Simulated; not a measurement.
I need a short molecular-dynamics run of AlH5N2, SMILES [NH2][AlH][NH2]. Use the DFT code, driven from Python. Level of theory: PBE, def2-SVP basis, multiplicity 1.

```xyz
8

N    -0.7554    0.5054   -1.2975
Al    0.1521    0.4511    0.3392
N     0.6553   -1.2421    1.0228
H    -1.6346    0.0609   -1.1652
H    -1.0312    1.5497   -1.4848
H     0.5117    1.8072    1.1349
H     0.4235   -1.9600    0.3410
H     1.7707   -1.2293    1.0539
```

Script `md.py`:
```python
"""Molecular dynamics of one AlH5N2 molecule."""

import dft as az
import numpy as np

GEOMETRY = """
N    -0.75540    0.50540   -1.29750
Al    0.15210    0.45110    0.33920
N     0.65530   -1.24210    1.02280
H    -1.63460    0.06090   -1.16520
H    -1.03120    1.54970   -1.48480
H     0.51170    1.80720    1.13490
H     0.42350   -1.96000    0.34100
H     1.77070   -1.22930    1.05390
"""

system = az.Crystal.molecule()
for line in GEOMETRY.strip().splitlines():
    symbol, *xyz = line.split()
    system = system.atom(symbol, [float(v) for v in xyz])

calculation = system.calculation()
calculation = calculation.basis(gaussian="def2-SVP")
calculation = calculation.functional("PBE")
calculation = calculation.md("nve", timestep=0.5, steps=20, temperature=800, initial_velocities="maxwell_boltzmann", seed=24)
frames = []
out = calculation.session().plan().execute(on_event=lambda e: frames.append(e["data"]) if e["event"] == "md_step" else None)
print("t (fs)   E_pot (eV)      E_kin (eV)   T (K)   d(0-1) (A)")
for f in frames[::2]:
    xyz = np.array(f["positions_ang"])
    print(f"{f['time_fs']:6.2f} {f['lagrangian_ev']:14.5f} {f['e_kin_ev']:10.5f} {f['temperature_k']:8.1f} {np.linalg.norm(xyz[0] - xyz[1]):9.4f}")
kept = np.array([f["conserved_ev"] for f in frames])
print(f"conserved energy moves by at most {1000 * np.ptp(kept):.3f} meV")
symbols = [site.symbol for site in system.cartesian_sites]
with open("last_frame.xyz", "w") as handle:
    handle.write(f"{len(symbols)}\nt = {frames[-1]['time_fs']} fs\n")
    handle.writelines("{:2s} {:10.5f} {:10.5f} {:10.5f}\n".format(s, *xyz) for s, xyz in zip(symbols, frames[-1]["positions_ang"]))
```

Running `python md.py` prints:
```text
t (fs)   E_pot (eV)      E_kin (eV)   T (K)   d(0-1) (A)
  0.00    -9647.33884    0.62045    800.0    1.8722
  1.00    -9647.33820    0.62035    799.9    1.8752
  2.00    -9647.30001    0.58263    751.2    1.8777
  3.00    -9647.24739    0.53001    683.4    1.8796
  4.00    -9647.19607    0.47976    618.6    1.8809
  5.00    -9647.21952    0.50403    649.9    1.8810
  6.00    -9647.35148    0.63212    815.0    1.8798
  7.00    -9647.39808    0.67720    873.2    1.8774
  8.00    -9647.30980    0.59464    766.7    1.8741
  9.00    -9647.34891    0.63224    815.2    1.8702
 10.00    -9647.45567    0.73630    949.4    1.8656
conserved energy moves by at most 6.494 meV
```

It writes `last_frame.xyz`:
```text
8
t = 10.0 fs
N    -0.78297    0.59200   -1.26936
Al    0.16139    0.42521    0.33090
N     0.67177   -1.24851    1.04559
H    -1.45821   -0.12352   -1.45932
H    -1.16856    1.47871   -1.75498
H     0.38303    1.87377    0.94174
H     0.40899   -2.13687    0.61641
H     1.78036   -1.28488    1.05030
```

Notes:
- The settings weren't tested for convergence.
- The trajectory is only some femtoseconds long, so its temperature is not equilibrated; where the script doesn't relax first, it starts from a rough generated geometry.
- The temperature counts the internal degrees of freedom alone.
- Finished in 19 s on 1 thread of Intel(R) Xeon(R) Platinum 8559C (Emerald Rapids), with other jobs on the host, peak memory 0.2 GiB.

(Lines on the test bed's own set-up are left out of the output.)
